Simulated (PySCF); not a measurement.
Molecule: SMILES C=CPC, C₃H₇P.

Atoms are numbered as in `[CH2:1]=[CH:2][PH:3][CH3:4]`; H(Xn) means a hydrogen on atom n. Ha(C1) is cis to P3; Hb(C1) is trans to P3.

Geometry PBE0-D3(BJ)/def2-SVP throughout; GIAO in PySCF 2.14, gas phase, one conformer, non-relativistic; equivalent atoms averaged; functional PBE0.

For orientation, def2-SVP gives these shifts δ (against TMS, H3PO4 at the same level): C2 137.7, C1 122.0, C4 7.8, P3 -71.1, H(C2) 5.99, Hb(C1) 5.60, Ha(C1) 5.68, H(P3) 3.73, H(C4) 0.98 ppm.

A run gave: C2 147.5, C1 128.2, C4 9.1, P3 -79.5, H(C2) 6.44, Hb(C1) 5.74, Ha(C1) 5.88, H(P3) 4.20, H(C4) 1.12 ppm (shifts δ (against TMS, H3PO4 at the same level)).

Q: Which basis set was used in that run?
A. 6-31G*
B. STO-3G
C. 6-31G
D. def2-TZVP

A: D. C2 tells them apart best: def2-TZVP gives 147.5, STO-3G gives 118.3, 6-31G gives 134.1, 6-31G* gives 131.2 ppm.

Time and hardware: 5 timed runs behind this (inputs of 11 atoms) took 2.2 to 17 s of wall time each (median 5 s), on one thread of Arm Neoverse V1. The hosts were shared with other jobs, which can slow a run.
